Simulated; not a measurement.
Results of PBE-D3(BJ) (PAW) for hcp Co.

Numerical settings: plane-wave cutoff 520 eV, 24×24×14 k mesh (along the axes of the cell as run), Fermi–Dirac smearing 0.05 eV, spin-polarised with parallel moments, scalar-relativistic PAW data made under PBE.

Response to compression and expansion (c/a stays close to 1.616):

Shape and atoms are relaxed at each volume.

```json
[
 {"V (Å³/atom)": "10.126", "P (GPa)": "10.25", "moment (μB per cell of 2 atoms)": "3.11"},
 {"V (Å³/atom)": "10.337", "P (GPa)": "4.84", "moment (μB per cell of 2 atoms)": "3.15"},
 {"V (Å³/atom)": "10.548", "P (GPa)": "-0.02", "moment (μB per cell of 2 atoms)": "3.19"},
 {"V (Å³/atom)": "10.759", "P (GPa)": "-4.39", "moment (μB per cell of 2 atoms)": "3.22"},
 {"V (Å³/atom)": "10.970", "P (GPa)": "-8.33", "moment (μB per cell of 2 atoms)": "3.25"}
]
```
